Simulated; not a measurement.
This script for the interaction energy of a dimer with the counterpoise correction of H₃O₂P, SMILES OPO with the program's Python interface holds a mistake.

Script `dimer_h3o2p.py`:
```python
import dft as az

FIRST = [
    ("O", (-0.5988, -0.7755, -0.391)),
    ("P", (0.3963, 0.4915, -0.49)),
    ("O", (1.0846, 0.1469, 0.8962)),
    ("H", (-1.1175, -0.7549, -1.2249)),
    ("H", (-0.4449, 1.5343, -0.0581)),
    ("H", (0.6803, -0.6422, 1.2678)),
]
SECOND = [
    ("O", (3.1354, 0.6672, 3.0279)),
    ("P", (3.9576, 0.1112, 1.755)),
    ("O", (3.7001, -1.3996, 2.1613)),
    ("H", (3.1524, 1.6446, 2.932)),
    ("H", (5.2836, 0.2329, 2.2116)),
    ("H", (3.1814, -1.4304, 2.9701)),
]

def energy(atoms, ghosts=()):
    molecule = az.Crystal.molecule()
    for symbol, xyz in atoms:
        molecule = molecule.atom(symbol, xyz)
    calc = (
        molecule.calculation()
        .basis(gaussian="def2-SVP")
        .functional("HF")
        .hubbard("O", "p", u_eff=4.0)
    )
    deck = calc.input()
    if ghosts:
        deck = deck.set(az.key.basis.gaussian.ghost_atoms, [{"symbol": s, "position_ang": list(xyz)} for s, xyz in ghosts])
    return az.Session.from_dict(deck).plan().execute().report["free_energy_ev"]


def main() -> None:
    both = energy(FIRST + SECOND)
    alone = energy(FIRST) + energy(SECOND)
    ghosted = energy(FIRST, SECOND) + energy(SECOND, FIRST)
    print(f"dimer {both:.6f} eV")
    print(f"interaction, uncorrected   {(both - alone):8.3f} eV")
    print(f"interaction, counterpoise  {(both - ghosted):8.3f} eV")
    print(f"basis-set superposition    {(alone - ghosted):8.3f} eV")


if __name__ == "__main__":
    main()
```

```console
$ python dimer_h3o2p.py
Traceback (most recent call last):
  File "dimer_h3o2p.py", line 47, in <module>
    main()
    ~~~~^^
  File "dimer_h3o2p.py", line 37, in main
    both = energy(FIRST + SECOND)
  File "dimer_h3o2p.py", line 33, in energy
    return az.Session.from_dict(deck).plan().execute().report["free_energy_ev"]
           ~~~~~~~~~~~~~~~~~~~~^^^^^^
dft.RefusalError: invalid value for `basis.gaussian`: such a run doesn't read hamiltonian.hubbard; remove what it names
```

Find the fault and give the corrected script.

The fault: a Hubbard U isn't read in a Gaussian basis. Mended:

```diff
--- before
+++ after
@@ -27,3 +27,2 @@
         .functional("HF")
-        .hubbard("O", "p", u_eff=4.0)
     )
```

The mended script runs so:

`python dimer_h3o2p.py` gives:
```text
dimer -26775.075495 eV
interaction, uncorrected      0.032 eV
interaction, counterpoise     0.112 eV
basis-set superposition       0.080 eV
```

Notes:
- Total energies depend on the basis set; only differences at equal settings carry meaning.
- The dimer is a generated trial pose of unrelaxed monomers, not a minimum, so the figure is no binding energy, and the basis set is small.
- Hartree-Fock leaves correlation out, so bond, atomisation and ionisation energies come out well too low.
- This level lacks the dispersion part of the attraction (electrostatics and induction are there), which can decide the sign where the interaction is weak.
- Wall time of the script: 4.9 s on 1 thread of Arm Neoverse V1, on a shared host, peak memory 0.3 GiB.
